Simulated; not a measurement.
Results of r²SCAN-D4 (PAW) for 1T (CdI2-type) TaS2 (undistorted form, which takes a superstructure on cooling).

Settings: plane-wave cutoff 560 eV, 18×18×10 k mesh (along the axes of the cell as run), Fermi–Dirac smearing 0.05 eV, scalar-relativistic PAW data made under PBE.

The cell is scaled about its equilibrium volume:

Shape and atoms are relaxed at each volume.

```csv
V (Å³/atom),P (GPa),c (Å),a (Å)
18.979,1.62,5.849,3.353
19.374,0.72,5.935,3.363
19.770,0.00,6.025,3.371
20.165,-0.54,6.120,3.378
20.560,-0.93,6.220,3.384
```

Note: the bulk modulus comes from volumes at which shape and atoms were relaxed.
